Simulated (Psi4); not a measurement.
**BNH3Cl (SMILES NBCl): wB97X/aug-cc-pVDZ**

What is the vertical electron affinity of BNH3Cl at wB97X/aug-cc-pVDZ? 

The results are computed with Psi4 1.11.

## 1. The structure to begin with

BNH3Cl: 6 atoms, total charge 0, spin state singlet. SMILES: `NBCl`. The shape is that of a PBE0-D4/def2-TZVP optimisation.

Bond lengths: N1–B2 1.383 Å, B2–Cl3 1.768 Å, N1–H4 1.005 Å, N1–H5 1.006 Å, B2–H6 1.191 Å. Angles: N1–B2–Cl3 119.7°, N1–B2–H6 121.5°, Cl3–B2–H6 118.8°, B2–N1–H4 122.2°, B2–N1–H5 123.2°, H4–N1–H5 114.7°.

## 2. Energy and gradient at wB97X/aug-cc-pVDZ

Input file calc.inp:

```
memory 2200 mb

molecule system {
  N     -0.395600    -0.007800    -0.658000
  B      0.369600    -0.158900     0.483700
  Cl     0.529900     1.189300     1.616000
  H     -0.511800    -0.749300    -1.326600
  H     -0.878600     0.844500    -0.888200
  H      0.928800    -1.181900     0.727100
  symmetry c1
  no_reorient
  no_com
}

set {
  puream true
  e_convergence 1e-09
  d_convergence 1e-08
  scf_type pk
  dft_radial_points 99
  dft_spherical_points 590
}

result, w = gradient('wb97x/aug-cc-pVDZ', return_wfn=True)
oeprop(w, 'QUADRUPOLE', 'MAYER_INDICES', 'MULLIKEN_CHARGES')
```

The run is started by

```bash
$ psi4 -n 1 calc.inp calc.out
```

calc.out:

```text
[...]
  Running in c1 symmetry.
[...]
  Nuclear repulsion =   85.398153537645058
[...]
  Multiplicity = 1
[...]
  Nalpha       = 16
  Nbeta        = 16
[...]
    Number of basis functions: 100
[...]
   @RKS iter   1:  -541.50802520689513   -4.43654e-01   6.42573e-03 DIIS/ADIIS
[...]
   @RKS iter  11:  -541.68765043783173   -1.37561e-11   9.09474e-09 DIIS
[...]
    Orbital Energies [Eh]
    ---------------------
    Doubly Occupied:
       1A   -101.500537     2A    -14.424287     3A     -9.538478
       4A     -7.297494     5A     -7.291871     6A     -7.290553
       7A     -6.891199     8A     -1.024203     9A     -0.949050
      10A     -0.658422    11A     -0.644235    12A     -0.544393
      13A     -0.477420    14A     -0.463734    15A     -0.408583
      16A     -0.400374
[...]
  @RKS Final Energy:  -541.68765043783173
   => Energetics <=
    Nuclear Repulsion Energy =             85.3981535376450580
    One-Electron Energy =                -914.3419970679874496
    Two-Electron Energy =                 317.1739408893904510
    DFT Exchange-Correlation Energy =     -29.9177477968797305
    Empirical Dispersion Energy =           0.0000000000000000
    VV10 Nonlocal Energy =                  0.0000000000000000
    Total Energy =                       -541.6876504378317350
[...]
  -Total Gradient:
     Atom            X                  Y                   Z
    ------   -----------------  -----------------  -----------------
       1        0.002001656508    -0.000642656746     0.002817825969
       2       -0.001491010663     0.003730716170     0.000019319044
       3       -0.000435506204    -0.005474922575    -0.004260922070
       4        0.000066688549     0.002581910275     0.001770719640
       5        0.001446212409    -0.003053772751     0.000374884107
       6       -0.001630605884     0.002930518479    -0.000744320243
[...]
 Multipole Moments:
 ------------------------------------------------------------------------------------
     Multipole            Electronic (a.u.)      Nuclear  (a.u.)        Total (a.u.)
 ------------------------------------------------------------------------------------
 L = 1.  Multiply by 2.5417464519 to convert [e a0] to [Debye]
 Dipole X            :        -14.8501183           14.4101066           -0.4400118
 Dipole Y            :        -34.8701780           34.5485399           -0.3216381
 Dipole Z            :        -45.8902836           44.9694347           -0.9208489
 Magnitude           :                                                    1.0700580
 L = 2.  Multiply by 1.3450342976 to convert [e a0^2] to [Debye ang]
 Quadrupole XX       :        -49.4662360           30.1703595          -19.2958765
 Quadrupole XY       :        -32.7803199           32.0870498           -0.6932701
[...]
  Mulliken Charges: (a.u.)
   Center  Symbol    Alpha    Beta     Spin     Total
       1     N     3.40063  3.40063  0.00000  0.19874
       2     B     2.65924  2.65924  0.00000 -0.31849
       3    CL     8.61408  8.61408  0.00000 -0.22816
       4     H     0.53923  0.53923  0.00000 -0.07846
       5     H     0.51368  0.51368  0.00000 -0.02736
       6     H     0.27313  0.27313  0.00000  0.45373
   Total alpha = 16.00000, Total beta = 16.00000, Total charge =  0.00000
  Mayer Bond Indices:
[...]
```

Run time: 59 s. Hardware: 1 thread of AMD EPYC 7R43 (Zen 3), shared host; peak memory 1.1 GiB.

## 3. The doublet anion, same level

Input file calc.py:

```python
import psi4

psi4.set_memory('2200 MB')
psi4.set_num_threads(1)
psi4.set_output_file('output.dat', False)

mol = psi4.geometry("""
-1 2
N
B 1 1.382693
Cl 2 1.767892 1 119.71538
H 1 1.005162 2 122.18092 3 179.98562
H 1 1.006328 4 114.654 2 -179.99702
H 2 1.190998 1 121.49681 4 -0.00695
symmetry c1
""")

psi4.set_options({
    'basis': 'aug-cc-pVDZ',
    'reference': 'uks',
    'puream': True,
    'e_convergence': 1e-09,
    'd_convergence': 1e-08,
    'scf_type': 'pk',
    'dft_radial_points': 99,
    'dft_spherical_points': 590,
    'maxiter': 100,
})

result, w = psi4.gradient("wb97x", molecule=mol, return_wfn=True)
psi4.oeprop(w, "LOWDIN_CHARGES", "WIBERG_LOWDIN_INDICES", "DIPOLE", title="WB97X")
print('gradient / Eh bohr^-1')
print(result.np.round(6))
print(f'energy = {w.energy():.10f} Eh')
```

The run is started by

```bash
$ python calc.py
```

output.dat:

```text
[...]
  Running in c1 symmetry.
[...]
  Nuclear repulsion =   85.398168552901993
[...]
  Multiplicity = 2
[...]
  Nalpha       = 17
  Nbeta        = 16
[...]
    Number of basis functions: 100
[...]
   @UKS iter   1:  -541.27517131466516   -2.10799e-01   8.04067e-03 DIIS/ADIIS
[...]
   @UKS iter  19:  -541.66114460596725   -1.42109e-11   4.77490e-09 DIIS
[...]
   @S^2 Observed:                7.505077358E-01
[...]
    Orbital Energies [Eh]
    ---------------------
    Alpha Occupied:
       1A   -101.385574     2A    -14.279168     3A     -9.423902
       4A     -7.182726     5A     -7.177312     6A     -7.176110
       7A     -6.761094     8A     -0.882579     9A     -0.831323
      10A     -0.521971    11A     -0.499038    12A     -0.420228
      13A     -0.355348    14A     -0.341888    15A     -0.293244
      16A     -0.266897    17A      0.022129
    Alpha Virtual:
      18A      0.132303    19A      0.139800    20A      0.149343
      21A      0.167802    22A      0.188195    23A      0.202950
      24A      0.216022    25A      0.248767    26A      0.261949
[...]
  @UKS Final Energy:  -541.66114460596725
   => Energetics <=
    Nuclear Repulsion Energy =             85.3981685529019927
    One-Electron Energy =                -918.3302369501894873
    Two-Electron Energy =                 321.1993851582191724
    DFT Exchange-Correlation Energy =     -29.9284613668988939
    Empirical Dispersion Energy =           0.0000000000000000
    VV10 Nonlocal Energy =                  0.0000000000000000
    Total Energy =                       -541.6611446059672517
  UHF NO Occupations:
  HONO-2 :   15  A 1.9999334
  HONO-1 :   16  A 1.9998849
[...]
  -Total Gradient:
     Atom            X                  Y                   Z
    ------   -----------------  -----------------  -----------------
       1       -0.000004210396     0.003217669965    -0.015151174462
       2        0.000009464788    -0.011613255338     0.015165713737
       3       -0.000005755954     0.013234510754    -0.009469892097
       4       -0.000003798358    -0.006586392694     0.007576868272
       5        0.000004017684     0.003413136164     0.005791613386
       6        0.000000271203    -0.001731973851    -0.003953575535
[...]
 Multipole Moments:
 ------------------------------------------------------------------------------------
     Multipole            Electronic (a.u.)      Nuclear  (a.u.)        Total (a.u.)
 ------------------------------------------------------------------------------------
 L = 1.  Multiply by 2.5417464519 to convert [e a0] to [Debye]
 Dipole X            :          0.0002398           -0.0000795            0.0001603
 Dipole Y            :         -5.4934836            3.1514198           -2.3420638
 Dipole Z            :          8.5656349           -3.9451271            4.6205078
 Magnitude           :                                                    5.1801887
[...]
```

On the terminal:

```text
gradient / Eh bohr^-1
[[-4.0000e-06  3.2180e-03 -1.5151e-02]
 [ 9.0000e-06 -1.1613e-02  1.5166e-02]
 [-6.0000e-06  1.3235e-02 -9.4700e-03]
 [-4.0000e-06 -6.5860e-03  7.5770e-03]
 [ 4.0000e-06  3.4130e-03  5.7920e-03]
 [ 0.0000e+00 -1.7320e-03 -3.9540e-03]]
energy = -541.6611446060 Eh
```

It took 92 s on 1 thread of AMD EPYC 7R43 (Zen 3), shared host; peak memory 1.1 GiB.

## 4. Results

At wB97X/aug-cc-pVDZ:

| quantity | value |
| --- | --- |
| singlet BNH3Cl: total energy | -541.68765 Eh |
| singlet BNH3Cl: dipole moment | 2.72 D |
| singlet BNH3Cl: HOMO energy | -10.89 eV |
| singlet BNH3Cl: LUMO energy | 1.09 eV |
| singlet BNH3Cl: HOMO–LUMO gap | 11.98 eV |
| singlet BNH3Cl: largest force on an atom | 0.357 eV/Å |
| doublet anion: total energy | -541.66114 Eh |
| doublet anion: HOMO energy (highest over α and β) | 0.60 eV |
| doublet anion: LUMO energy (lowest over α and β) | 3.60 eV |
| doublet anion: ⟨S²⟩ | 0.751 |
| doublet anion: largest force on an atom | 0.982 eV/Å |
| vertical electron affinity (to the doublet anion) | -0.721 eV |

The anion lies 0.72 eV (69.6 kJ/mol) above the neutral: the electron isn't bound at this level, and such a value depends on the basis. The largest force (singlet BNH3Cl) is 0.36 eV/Å: the shape isn't a stationary point for this species at this level. With no_com the log's rotational constants are taken about the origin, not the centre of mass, so they aren't the molecule's. The HOMO (doublet anion) lies at positive energy, 0.60 eV, from the functional's self-interaction, a short basis or an electron that isn't bound; only total energies against the neutral tell.
